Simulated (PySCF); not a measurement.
C5H4.
Numbering: `[CH:1]#[C:2][C:3]1=[CH:4][CH2:5]1`

Cartesian coordinates in Å at the GFN2-xTB level; atoms count from 1:
```
atom  x, y, z in Å
C1     2.371    0.880   -0.057
C2     1.283    0.375    0.042
C3     0.019   -0.162    0.121
C4    -0.847   -1.043    0.551
C5    -1.406    0.004   -0.355
H6     3.330    1.299   -0.127
H7    -1.070   -1.906    1.126
H8    -2.012    0.807    0.055
H9    -1.655   -0.247   -1.381
```

NICS is the negative of the GIAO shielding at a point without a nucleus: at the ring centre (0) and 1 Å above and below it (1); zz is the component along the ring normal. Level: GIAO PBE0/pcSseg-1 (PySCF, non-relativistic, gas phase) on the GFN2-xTB geometry, one conformer.

Ring bond lengths (Å), with Mayer bond orders in brackets: C3–C4 1.308 (1.58), C4–C5 1.493 (0.97), C5–C3 1.512 (0.89).

Question: Give the NICS values of each ring in ppm.

Answer: 
```json
{"ring": "C3–C4–C5", "type": "3-membered carbocycle; formal bonds 1 double, 2 single", "NICS(0)": "-31.1", "NICS(1), two faces": "-6.9 / -6.9", "NICS(1)zz, two faces": "-15.2 / -15.2", "rms pucker (Å)": "0.00", "centre to ring atoms, mean (Å)": "0.83"}
```

Question: What can be read from them?

Answer: 
- C3–C4–C5: mean NICS(1)zz -15.2 ppm, shielded. C5 has four or more neighbours, and the NICS criterion for π rings isn't applied. NICS(0) lies 24 ppm below the mean NICS(1).

Question: What field does 9.4 T along the ring normal induce along that normal at the first NICS(1) probe listed for ring C3–C4–C5, 1 Å off the ring?

Answer: NICSzz × B0 = -15.2 ppm × 9.4 T = -143 μT, against the applied field.

The PBE0/pcSseg-1 NMR shielding run behind this (9 atoms in its input) took 4.1 s (wall time) on one thread of AMD EPYC 9R14, with a peak memory of 0.49 GiB. The host was shared with other jobs.
